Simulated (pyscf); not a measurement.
Hydrogen shift: HC≡C–CH=CH₂ → :HC–CH=C=CH₂ [singlet]

Gas phase, singlet surface, charge 0. Bonds broken: C2–H7. Bonds formed: C3–H7. PySCF, gas phase, ωB97X-D3(BJ)/def2-SVP geometries. MP2 and CC: frozen core, UHF for open shells. ΔMP2 is the change of the MP2 total energy from the triple- to the quadruple-zeta basis.

Transition state (Å):

```xyz
8

C      1.2445     0.0998    -0.3592
C      0.1129     0.0667     0.3050
C     -1.1001    -0.1278     0.8407
C     -2.0151    -0.1879     1.8065
H      1.5347    -0.6800    -1.0700
H      1.9360     0.9310    -0.1839
H     -1.1880    -0.6055    -0.2397
H     -2.7943    -0.9505     1.6396
```

One imaginary mode, 1022i cm⁻¹; descent along it reached the two sides named.

```
bond   change  reactant side (Å)  saddle  product side
-----  ------  -----------------  ------  ------------
C2–H7  breaks              1.096   1.562         2.093
C3–H7   forms              2.160   1.185         1.103
```

Electronic energies relative to the reactant's lowest minimum found (kJ/mol):

```
level                             barrier  reaction energy  reverse barrier
--------------------------------  -------  ---------------  ---------------
ωB97X-D3(BJ)/def2-TZVP              384.0           +279.8            104.3
PBE/def2-TZVP                       323.2           +280.5             42.6
r²SCAN/def2-TZVP                    337.4           +282.9             54.6
B3LYP-D3(BJ)/def2-TZVP              357.0           +278.6             78.4
PBE0-D3(BJ)/def2-TZVP               355.2           +283.5             71.7
M06-2X/def2-TZVP                    381.2           +293.1             88.1
ωB97M-D3(BJ)/def2-TZVP              377.3           +278.5             98.8
HF/def2-TZVP                        417.3           +259.7            157.5
MP2/def2-QZVPP                      417.1           +325.6             91.5
CCSD/def2-TZVPP                     399.5           +291.9            107.6
CCSD(T)/def2-TZVPP                  383.8           +294.1             89.7
CCSD(T)/def2-TZVPP + ΔMP2(QZVPP)    383.7           +295.8             87.9
```

With CCSD(T)/def2-TZVPP + ΔMP2(QZVPP) energies and thermal terms (ideal gas, 1 atm, RRHO with modes under 100 cm⁻¹ raised to 100, one conformer, R ln 2 for rigid chiral ones), in kJ/mol:

```tsv
T (K)	ΔH‡	ΔG‡	ΔH	ΔG
298	365.3	363.4	+287.1	+284.3
600	365.5	361.4	+288.2	+281.1
900	365.0	359.4	+289.1	+277.3
1200	364.2	357.6	+290.0	+273.3
```

One saddle was located; it need not be the lowest between these sides. A restricted singlet here is unstable towards spin polarisation, as is usual where a triplet lies low; its energy is less safe. The CCSD(T) − MP2 part came from the unnamed code, without density fitting, on the same reference. The largest closed-shell T1 diagnostic is 0.037, which may signal static correlation.
